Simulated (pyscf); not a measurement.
Optimised with ωB97X-D3(BJ)/def2-SVP in PySCF.

**Question.** For the elementary gas-phase step HO–SiH₂–F + H₂ → HO–SiH₃ + HF (singlet surface; F–Si, H–H broken, H–Si, F–H formed), what barrier and reaction energy does HF/def2-TZVP give, measured from the separated reactants?

**Answer.** ΔE‡ = 76.1 kcal/mol, ΔE = +32.6 kcal/mol. ωB97M-D3(BJ)/def2-TZVP gives 57.5 kcal/mol and +33.4 kcal/mol. Zero-point energy shifts the barrier by +3.1 kcal/mol. It is a four-centre exchange, with an imaginary mode of 1119i cm⁻¹. On the product side the descent ends in a complex, 4.0 kcal/mol under the separated species and 28.7 kcal/mol under the saddle at ωB97X-D3(BJ)/def2-TZVP. The same reactants have a lower exit, to F–SiH₃ + H₂O (barrier +51.2 kcal/mol at ωB97M-D3(BJ)/def2-TZVP, against +57.5 kcal/mol here). One saddle was located; it need not be the lowest between these sides.
